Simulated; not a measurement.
Diatomic S₂, multiplicity 3 (the spin of the measured ground state).

D_e counts from the fitted minimum to each atom's lowest state at the same level, without counterpoise.

Correlated levels freeze the cores.

Programs: an electronic-structure code (Gaussian orbitals). Values without a source in brackets are computed.

PBE/def2-TZVPP gives 115.19 kcal/mol for the bond energy D_e.

Q: Where do these levels fall relative to PBE: r2SCAN/def2-TZVPP, B3LYP/def2-TZVPP, wB97M-V/def2-TZVPP, B2PLYP/def2-TZVPP, CCSD(T)/def2-QZVPP.

A: r2SCAN/def2-TZVPP -4.29; B3LYP/def2-TZVPP -12.10; wB97M-V/def2-TZVPP -10.00; B2PLYP/def2-TZVPP -13.17; CCSD(T)/def2-QZVPP -15.39 kcal/mol. 0 of 5 lie above PBE; the widest gap is to CCSD(T)/def2-QZVPP. Against measured D0 [from 0 K enthalpies of formation in NIST CCCBDB] plus the zero-point energy at CCSD(T)/CBS(aug-cc-pV(T+d)Z, aug-cc-pV(Q+d)Z); spin–orbit terms not removed, 101.80 kcal/mol, PBE is off by 13.40 kcal/mol.

The program is a quantum-chemistry and plane-wave code.
